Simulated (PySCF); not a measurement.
A species of formula C8H11N has this rotational fingerprint, computed with PySCF, PBE0-D3(BJ)/def2-SVP geometry optimisation, gas phase:

- Rotational constants: A = 3365, B = 1355, C = 1299 MHz
- Dipole components: |μa| = 0.30 D, |μb| = 0.36 D, |μc| = 0.00 D
- Inertial defect: -133.99 u·Å²
- κ: -0.95

Question: Which candidate fits, each taken in the one conformer that was computed?
A. `CN(C)c1ccccc1`
B. `[CH3:1][N:2]([CH3:3])[C@@:4]12[CH:5]=[CH:6][C@H:7]3[C@@H:8]1[C@@H:9]23` with C1–N2–C4–C5 -66°
C. `[CH2:1]=[CH:2][C:3](=[CH2:4])/[CH:5]=[CH:6]/[CH:7]=[N:8]/[CH3:9]` with C1–C2–C3–C4 -154°, C2–C3–C5–C6 19°, C5–C6–C7–N8 -179°
D. `[CH3:1][CH2:2][c:3]1[cH:4][cH:5][c:6]([NH2:7])[cH:8][cH:9]1` with C1–C2–C3–C4 88°
E. `[CH3:1][CH2:2][c:3]1[cH:4][cH:5][cH:6][cH:7][c:8]1[NH2:9]` with C1–C2–C3–C4 -98°
F. `[CH3:1][CH:2]([CH3:3])[c:4]1[cH:5][cH:6][n:7][cH:8][cH:9]1` with C1–C2–C4–C5 -62°

Answer: B. It is CN(C)[C@@]12C=C[C@H]3[C@@H]1[C@H]32, a near-prolate asymmetric top, point group Cs. The candidates at the same level (rigid rotor, commonest isotopes):

```
                             SMILES  A (MHz)  B (MHz)  C (MHz)  μa (D)  μb (D)  μc (D)  Δ (u·Å²)  point group                        rotor
                      CC(C)c1ccncc1     3470     1081     1003    2.72    0.35    0.00   -109.24           Cs  near-prolate asymmetric top
                      CCc1ccc(N)cc1     4402    946.8    837.8    1.52    0.00    0.66    -45.39           Cs  near-prolate asymmetric top
CN(C)[C@@]12C=C[C@H]3[C@@H]1[C@H]32     3365     1355     1299    0.30    0.36    0.00   -133.99           Cs  near-prolate asymmetric top
                        CCc1ccccc1N     2652     1421    999.2    1.32    1.14    0.80    -40.35           C1               asymmetric top
                 C=CC(=C)/C=C/C=N/C     3709    671.9    576.8    0.44    1.20    0.49    -12.29           C1  near-prolate asymmetric top
                      CN(C)c1ccccc1     3501     1231    922.3    2.08    0.00    0.14     -6.94           Cs               asymmetric top
```

`C=CC(=C)/C=C/C=N/C` has C 56 % too low; `CCc1ccc(N)cc1` has C 35 % too low; `CC(C)c1ccncc1` has C 23 % too low; `CN(C)c1ccccc1` has C 29 % too low; `CCc1ccccc1N` has C 23 % too low. In the right answer the mirror of this Cs structure is the ab plane, so μc vanishes by symmetry. No structure here is proved a minimum.

Timing: 6 timed runs behind this (PBE0-D3(BJ)/def2-SVP geometry optimisation; inputs of 20 atoms) took 63 s to 8 min of wall time each (median 2.1 min), on one thread of Arm Neoverse V2 (where recorded). Some hosts were shared with other jobs, which can slow a run.
